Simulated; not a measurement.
Breaking the S1–S2 bond in S2 (multiplicity 3 held). Energies count from the point at 1.904 Å.


R- and RO- levels are restricted; in cc, def2 and unpolarised 6-31G sets they are followed outwards from rest. Unrestricted levels (U-) break spin symmetry where that is lower. Active spaces are followed from rest. Levels need not reach the same state.

Correlated levels freeze the cores.

The values were computed with an electronic-structure code (Gaussian basis) for Hartree–Fock, density functionals and correlated methods. Values without a source in brackets are computed.

Q: Estimate the energy at R = 7.615 Å that U-HF/cc-pV(T+d)Z returns for this input.

A: 2.68 eV

Q: Estimate the energy at R = 7.615 Å that FIC-MRCISD+Q on CASSCF(12,8)/cc-pV(T+d)Z returns for this input.

A: 4.08 eV

Q: Predict the energy at R = 7.615 Å from RO-HF/cc-pV(T+d)Z.

A: 12.67 eV

Doubts at one or more of the structures used: a restricted determinant that unrestricted orbitals would lower (RO-HF/cc-pV(T+d)Z); a spin-contaminated determinant (U-HF/cc-pV(T+d)Z).

The program is a quantum-chemistry and plane-wave code.
